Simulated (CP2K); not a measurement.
# GFN2-xTB run of CH6AlN (SMILES [CH3][AlH][NH2])

Aim: the energy change on altering one bond length of CH6AlN at GFN2-xTB, from 2 runs. 

The results are computed with CP2K 2026.2.

1 further run of the same task is left out (it didn't finish).

## Step 1: The molecule

CH6AlN: 9 atoms, total charge 0, spin state singlet. As SMILES, `[CH3][AlH][NH2]`. The shape comes from GFN2-xTB, which is rough for such elements, and wasn't checked as a minimum.

Bond lengths: C1–Al2 1.994 Å, Al2–N3 1.781 Å, C1–H4 1.096 Å, C1–H5 1.095 Å, C1–H6 1.096 Å, Al2–H7 1.542 Å, N3–H8 1.013 Å, N3–H9 1.013 Å. Some angles: C1–Al2–N3 126.0°, C1–Al2–H7 118.3°, N3–Al2–H7 115.7°, Al2–C1–H4 113.0°, Al2–C1–H5 111.8°, Al2–C1–H6 112.3°, Al2–N3–H8 126.6°, Al2–N3–H9 126.4°, H4–C1–H5 106.7°, H4–C1–H6 105.9°.

## Step 2: Energy and gradient at GFN2-xTB

Contents of calc.inp:

```
&GLOBAL
 PROJECT calc
 RUN_TYPE ENERGY_FORCE
 PRINT_LEVEL MEDIUM
&END GLOBAL

&FORCE_EVAL
 METHOD QS
 &DFT
  CHARGE 0
  MULTIPLICITY 1
  &QS
   METHOD XTB
   EPS_DEFAULT 1.0E-10
   &XTB
    GFN_TYPE TBLITE
    &TBLITE
     METHOD GFN2
    &END TBLITE
    CHECK_ATOMIC_CHARGES F
   &END XTB
  &END QS
  &POISSON
   PERIODIC NONE
   POISSON_SOLVER ANALYTIC
  &END POISSON
  &SCF
   SCF_GUESS ATOMIC
   EPS_SCF 1.0E-07
   MAX_SCF 150
   ADDED_MOS 2
   &DIAGONALIZATION
    ALGORITHM STANDARD
   &END DIAGONALIZATION
   &MIXING
    METHOD DIRECT_P_MIXING
    ALPHA 0.4
   &END MIXING
  &END SCF
  &PRINT
   &MOMENTS
    PERIODIC F
    REFERENCE COM
    MAX_MOMENT 1
   &END MOMENTS
   &MO ON
    ENERGIES T
    OCCUPATION_NUMBERS T
    NDIGITS 6
    &EACH
     QS_SCF 0
    &END EACH
    ADD_LAST NUMERIC
   &END MO
   &HIRSHFELD OFF
   &END HIRSHFELD
  &END PRINT
 &END DFT
 &SUBSYS
  &CELL
   ABC [angstrom] 11.7 11.7 12.3
   PERIODIC NONE
  &END CELL
  &COORD
   UNIT bohr
   C     -1.5536383     1.6414728    -1.8600385
   Al     1.2091035    -0.2911123    -0.1764248
   N      0.9558613    -1.9918658     2.7176529
   H     -3.1662172     0.4538177    -2.3846832
   H     -0.9011726     2.5608813    -3.5952606
   H     -2.3213396     3.1344509    -0.6476091
   H      3.8303048    -0.3407743    -1.4477192
   H      0.7342531    -3.8822722     2.9155640
   H      1.2128640    -1.2845980     4.4785375
  &END COORD
  &TOPOLOGY
   &CENTER_COORDINATES
   &END CENTER_COORDINATES
  &END TOPOLOGY
 &END SUBSYS
 &PRINT
  &FORCES ON
  &END FORCES
 &END PRINT
&END FORCE_EVAL
```

Launch:

```sh
$ OMP_NUM_THREADS=1 cp2k.psmp -i calc.inp -o calc.out
```

The program printed:

```text
CP2K| version string:                                       CP2K version 2026.2
[...]
 GLOBAL| Method name                                                        CP2K
[...]
 GLOBAL| Run type                                                   ENERGY_FORCE
[...]
                             - Atoms:                                          9
[...]
                             - Spherical basis functions:                     23
[...]
 Number of electrons:                                                         18
[...]
  *** SCF run converged in    18 steps ***
[...]
  Fermi energy:                                                -0.23101377575589
[...]
 TB_DIPOLE| Moment [Debye]         -0.75288997      -0.23754103       0.78859208
 TB_DIPOLE| Derivative [a.u.]       0.00000000       0.00000000       0.00000000
[...]
 ENERGY| Total FORCE_EVAL ( QS ) energy [hartree]             -9.190907225057295
 FORCES| Atomic forces [hartree/bohr]
 FORCES|   Atom     x               y               z               |f|
 FORCES|      1  6.91958263E-06  1.39885523E-04  5.01522074E-07   1.40057459E-04
 FORCES|      2 -2.91925864E-05 -1.19034858E-04  6.64720270E-05   1.39427525E-04
 FORCES|      3  1.81267772E-05  4.49134819E-04  1.29475170E-04   4.67776106E-04
 FORCES|      4  3.79896523E-05 -5.83768202E-05  2.57068922E-05   7.42422462E-05
 FORCES|      5  3.29196766E-06  4.51019034E-06 -1.27964646E-05   1.39616752E-05
 FORCES|      6 -2.05364213E-05  2.17942167E-05 -1.45832199E-05   3.33076986E-05
 FORCES|      7  9.07900670E-06 -2.48921718E-05 -8.80346527E-05   9.19355679E-05
 FORCES|      8  8.28183908E-05 -3.29828200E-04  1.22335962E-05   3.40286921E-04
 FORCES|      9 -1.08496370E-04 -8.31926988E-05 -1.18974870E-04   1.81238812E-04
 FORCES| Sum     8.67497263E-17  9.55995266E-17 -1.57859836E-16
 FORCES| Total atomic force                                       2.03922810E-16
[...]
```

Wall time 1 s (1 thread of Intel Xeon Platinum 8375C at 2.90GHz (Ice Lake), shared host); peak memory 0.19 GiB.

## Step 3: The distorted shape

Contents of calc.inp:

```
&GLOBAL
   PROJECT_NAME calc
   RUN_TYPE ENERGY_FORCE
   PRINT_LEVEL MEDIUM
&END

&FORCE_EVAL
   METHOD QS
   &DFT
      &QS
         METHOD XTB
         EPS_DEFAULT 1.0E-10
         &XTB
            GFN_TYPE TBLITE
            &TBLITE
               METHOD GFN2
            &END
            CHECK_ATOMIC_CHARGES F
         &END
      &END
      &POISSON
         PERIODIC NONE
         POISSON_SOLVER ANALYTIC
      &END
      &SCF
         SCF_GUESS ATOMIC
         EPS_SCF 1.0E-07
         MAX_SCF 150
         ADDED_MOS 2
         &DIAGONALIZATION
            ALGORITHM STANDARD
         &END
         &MIXING
            METHOD DIRECT_P_MIXING
            ALPHA 0.4
         &END
      &END
      ! extra output
      &PRINT
         &MOMENTS
            PERIODIC F
            REFERENCE COM
            MAX_MOMENT 1
         &END
         &MO ON
            ENERGIES T
            OCCUPATION_NUMBERS T
            NDIGITS 6
            &EACH
               QS_SCF 0
            &END
            ADD_LAST NUMERIC
         &END
         &HIRSHFELD OFF
         &END
      &END
   &END
   ! atoms, cell and kinds
   &SUBSYS
      ! box in angstrom
      &CELL
         ABC 12.2 11.7 12.3
         PERIODIC NONE
      &END
      &COORD
         UNIT bohr
         C     -0.5860891     2.3540677    -1.5452517
         Al     2.1766527     0.4214826     0.1383620
         N      1.9234105    -1.2792709     3.0324397
         H     -3.1662172     0.4538177    -2.3846832
         H      0.0663766     3.2734762    -3.2804738
         H     -1.3537903     3.8470459    -0.3328223
         H      4.7978540     0.3718206    -1.1329324
         H      1.7018023    -3.1696773     3.2303507
         H      2.1804132    -0.5720031     4.7933243
      &END
      &TOPOLOGY
         &CENTER_COORDINATES
         &END
      &END
   &END
   &PRINT
      &FORCES ON
      &END
   &END
&END
```

Launch:

```sh
$ OMP_NUM_THREADS=1 cp2k.psmp -i calc.inp > calc.out 2>&1
```

The program printed:

```text
CP2K| version string:                                       CP2K version 2026.2
[...]
 GLOBAL| Method name                                                        CP2K
[...]
 GLOBAL| Run type                                                   ENERGY_FORCE
[...]
                             - Atoms:                                          9
[...]
                             - Spherical basis functions:                     23
[...]
 Number of electrons:                                                         18
[...]
  *** SCF run converged in    18 steps ***
[...]
  Fermi energy:                                                -0.27784757708593
[...]
 TB_DIPOLE| Moment [Debye]         -0.03998541       0.13880028       0.96158100
 TB_DIPOLE| Derivative [a.u.]       0.00000000       0.00000000       0.00000000
[...]
 ENERGY| Total FORCE_EVAL ( QS ) energy [hartree]             -9.113044318724732
 FORCES| Atomic forces [hartree/bohr]
 FORCES|   Atom     x               y               z               |f|
 FORCES|      1 -2.94000766E-02 -2.78339875E-02 -8.74543757E-03   4.14195369E-02
 FORCES|      2 -1.03156320E-02 -6.65645268E-03 -4.63605087E-03   1.31230177E-02
 FORCES|      3  1.77293309E-03  1.58107044E-03  6.45120334E-04   2.46155555E-03
 FORCES|      4  5.50233543E-02  4.20593405E-02  1.82028885E-02   7.16093764E-02
 FORCES|      5 -8.49033369E-03 -5.32907771E-03 -3.20361903E-03   1.05236881E-02
 FORCES|      6 -8.86520454E-03 -5.59095168E-03 -3.20588231E-03   1.09603044E-02
 FORCES|      7  3.79288975E-04  1.73544607E-03  1.08698179E-03   2.08258556E-03
 FORCES|      8  9.56704699E-05  2.38770959E-04 -4.59855185E-04   5.26907204E-04
 FORCES|      9 -1.99999960E-04 -2.04158410E-04  3.15854348E-04   4.25963156E-04
 FORCES| Sum     1.39048929E-17 -8.58688121E-17 -1.31459513E-16
 FORCES| Total atomic force                                       1.57633761E-16
[...]
```

It took 0.95 s on 1 thread of Intel Xeon Platinum 8375C at 2.90GHz (Ice Lake), shared host; peak memory 0.19 GiB.

## Step 4: Results

At GFN2-xTB:

| quantity | value |
| --- | --- |
| first shape: total energy | -9.19091 Eh |
| first shape: dipole moment (from atomic charges alone) | 1.12 D |
| first shape: HOMO energy | -10.08 eV |
| first shape: LUMO energy | -5.39 eV |
| first shape: HOMO–LUMO gap | 4.69 eV |
| first shape: largest force on an atom | 0.024 eV/Å |
| distorted shape: total energy | -9.11304 Eh |
| distorted shape: dipole moment (from atomic charges alone) | 0.97 D |
| distorted shape: HOMO energy | -10.26 eV |
| distorted shape: LUMO energy | -6.66 eV |
| distorted shape: HOMO–LUMO gap | 3.59 eV |
| distorted shape: largest force on an atom | 3.682 eV/Å |
| energy change with the C1–H4 bond stretched from 1.096 to 1.753 Å | 2.119 eV |

**Reading.** With the C1–H4 bond stretched from 1.096 to 1.753 Å the energy rises by 2.12 eV (49 kcal/mol). The dipole (first shape) comes from point charges on the atoms alone, without atomic dipoles, so it is partial. The dipole (distorted shape) comes from point charges on the atoms alone, without atomic dipoles, so it is partial.
